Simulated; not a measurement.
in.yaml

```yaml
crystal:
  periodic: [false, false, false]
  atoms:
    - {symbol: B, position_ang: [0.000000, 0.000000, 0.000000]}
    - {symbol: S, position_ang: [0.000000, 0.000000, 1.703300]}
basis:
  gaussian: {orbitals: def2-SVP}
total_charge: 1
magnetization: {spin_polarized: false, initial_magnetization: 2}
hamiltonian: {xc: {name: PBE0}}
correlation: {method: fic_mrcisd_q, electrons: valence, diis_vectors: 2}
scf: {lower_state_search: full}
output: {forces: true}
```

```sh
$ dft run in.yaml --threads 1 --pin off --events-out ev --progress --plain --max-ram 2393MiB
```

Task: How does this run end?

Result: Refused. The settings were drawn as a stress test.
```
Error: "diis_vectors" apply only to coupled cluster; leave them out
```

The CCSD(T)/def2-SVP run behind this (2 atoms in its input) lasted 0.03 s of wall time on one thread of Arm Neoverse V2. The host was shared, and the program was a development build.
